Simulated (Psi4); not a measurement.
Approach curve of the dimer CH4 ··· Br2 (SMILES C and BrBr). Monomers: optimised at B3LYP-D3(BJ) (def2-TZVP), held rigid. Orientation: lowest of the rigid-body minima from ten starts at GFN2-xTB. The monomers approach along the line of their centres of mass (distance R); nothing else relaxes.

Levels: PBE/def2-TZVP, counterpoise-corrected (Psi4); PBE-D3(BJ)/def2-TZVP, counterpoise-corrected (Psi4); M06-2X/def2-TZVP, counterpoise-corrected (Psi4); SAPT0/jun-cc-pVDZ, frozen core (Psi4).

Interaction energies in kcal/mol; the last columns give the difference from SAPT0:

| R / Å | PBE/def2-TZVP | PBE-D3(BJ)/def2-TZVP | M06-2X/def2-TZVP | SAPT0/jun-cc-pVDZ | PBE/def2-TZVP − SAPT0/jun-cc-pVDZ | PBE-D3(BJ)/def2-TZVP − SAPT0/jun-cc-pVDZ | M06-2X/def2-TZVP − SAPT0/jun-cc-pVDZ |
|---|---|---|---|---|---|---|---|
| 4.35 | 2.03 | 1.09 | 3.88 | 4.42 | -2.39 | -3.32 | -0.54 |
| 4.57 | 0.49 | -0.32 | 1.32 | 1.81 | -1.32 | -2.13 | -0.48 |
| 4.78 | -0.04 | -0.74 | 0.32 | 0.63 | -0.67 | -1.37 | -0.30 |
| 4.98 | -0.20 | -0.80 | 0.01 | 0.11 | -0.31 | -0.92 | -0.10 |
| 5.21 | -0.22 | -0.72 | -0.06 | -0.11 | -0.11 | -0.61 | 0.05 |
| 5.39 | -0.20 | -0.62 | -0.07 | -0.16 | -0.04 | -0.46 | 0.09 |
| 5.64 | -0.15 | -0.48 | -0.10 | -0.16 | 0.01 | -0.32 | 0.06 |
| 5.99 | -0.08 | -0.31 | -0.11 | -0.12 | 0.04 | -0.20 | 0.01 |
| 6.46 | -0.02 | -0.16 | -0.07 | -0.07 | 0.05 | -0.09 | 0.00 |
| 7.15 | 0.01 | -0.06 | -0.02 | -0.03 | 0.04 | -0.02 | 0.02 |
| 8.16 | 0.01 | -0.02 | 0.01 | -0.01 | 0.02 | 0.00 | 0.02 |
| 9.46 | 0.00 | -0.01 | 0.00 | 0.00 | 0.01 | 0.00 | 0.01 |

PBE/def2-TZVP is furthest from SAPT0/jun-cc-pVDZ at 4.35 (-2.39 kcal/mol, below); its mean absolute difference over the points is 0.42 kcal/mol.

PBE-D3(BJ)/def2-TZVP is furthest from SAPT0/jun-cc-pVDZ at 4.35 (-3.32 kcal/mol, below); its mean absolute difference over the points is 0.79 kcal/mol.

M06-2X/def2-TZVP is furthest from SAPT0/jun-cc-pVDZ at 4.35 (-0.54 kcal/mol, below); its mean absolute difference over the points is 0.14 kcal/mol.
